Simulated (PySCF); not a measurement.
Molecule: `InChI=1S/C2H3Cl3/c1-2(3,4)5/h1H3`.

Molfile (atoms numbered from 1):
```
C2H3Cl3
     RDKit          3D

  8  7  0  0  0  0  0  0  0  0999 V2000
    0.4804   -0.1608    0.6818 C   0  0  0  0  0  0  0  0  0  0  0  0
   -0.3461    0.1065   -0.5526 C   0  0  0  0  0  0  0  0  0  0  0  0
    0.3847   -0.7041   -1.9617 Cl  0  0  0  0  0  0  0  0  0  0  0  0
   -0.4197    1.8594   -0.8680 Cl  0  0  0  0  0  0  0  0  0  0  0  0
   -2.0016   -0.5104   -0.3237 Cl  0  0  0  0  0  0  0  0  0  0  0  0
    0.5239   -1.2436    0.8644 H   0  0  0  0  0  0  0  0  0  0  0  0
    0.0199    0.3393    1.5446 H   0  0  0  0  0  0  0  0  0  0  0  0
    1.4966    0.2280    0.5315 H   0  0  0  0  0  0  0  0  0  0  0  0
  1  2  1  0
  2  3  1  0
  2  4  1  0
  2  5  1  0
  1  6  1  0
  1  7  1  0
  1  8  1  0
M  END
```

Spin–spin couplings on one PBE0-D3(BJ)/def2-SVP geometry, PySCF 2.14, gas phase, non-relativistic, equivalent pairs averaged; isotopes ¹³C, ¹H; functional B3LYP.

How do the couplings (Hz) change with the basis set? Times are CPU seconds on shared hosts with different chips, so compare them loosely. Far from the basis limit: pcJ-0, 6-31G*, def2-TZVP, cc-pVTZ.

## Answers


| basis set | functions | ¹J(C1,H6) | ¹J(C1,C2) | ²J(H6,H7) | ²J(C2,H6) | core-s |
| --- | --- | --- | --- | --- | --- | --- |
| pcJ-0 | 86 | 122.9 | 24.2 | -13.1 | -3.0 | 5.6 |
| 6-31G* | 88 | 150.0 | 54.6 | -14.9 | -2.8 | 6.3 |
| pcJ-1 | 177 | 141.5 | 46.6 | -13.6 | -4.1 | 24 |
| def2-TZVP | 191 | 132.8 | 45.2 | -11.4 | -3.9 | 18 |
| cc-pVTZ | 204 | 125.3 | 42.2 | -10.7 | -3.1 | 21 |

The Fermi-contact term samples the wavefunction at the nucleus, which is why sets with added tight s functions (names with J) are made for couplings.

Hardware used for the timed runs behind this: one thread of Intel Xeon Platinum 8488C (where recorded). Some machines were shared with other jobs.
